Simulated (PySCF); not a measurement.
Gas-phase reaction: C₄H₈ (1-butene) + HCHO (formaldehyde) = C₄H₁₀ (n-butane) + CO

Computed with PySCF and rigid-rotor harmonic-oscillator thermochemistry at 1 bar. The comparison is the NASA 1993 polynomial table, which mixes measured and estimated data. S°(298 K) at PBE0/def2-TZVP differs from the NASA 1993 table for C₄H₈ (1-butene) (-15 J/mol/K), C₄H₁₀ (n-butane) (-9 J/mol/K); whether the harmonic model or the table's entry is off was not settled. † marks an energy on the PBE0/def2-TZVP geometry and frequencies; other levels use their own. 6-31G* has spherical d functions here. All species are closed-shell singlets. The harmonic model lacks anharmonicity and excited electronic states, which grow with temperature; levels with a mode under 35 cm⁻¹ are left out. Internal rotation in C₄H₈ (1-butene), C₄H₁₀ (n-butane) is treated as a harmonic vibration of one conformer, which makes the entropy rough.

log10 K (1 bar standard state):

```
T (K)  table  BLYP/def2-TZVP†  HF/6-31G*  M06-2X/def2-TZVP†
-----  -----  ---------------  ---------  -----------------
500     12.3              9.8       16.7               12.8
800      7.4              5.9       10.2                7.7
1400     4.0              3.1        5.6                4.2
1800     2.9              2.3        4.2                3.1
2500     1.9              1.6        2.9                2.1
```
Ten kJ in ΔG° is worth 1.04 decades in K at 500 K and 0.21 at 2500 K.
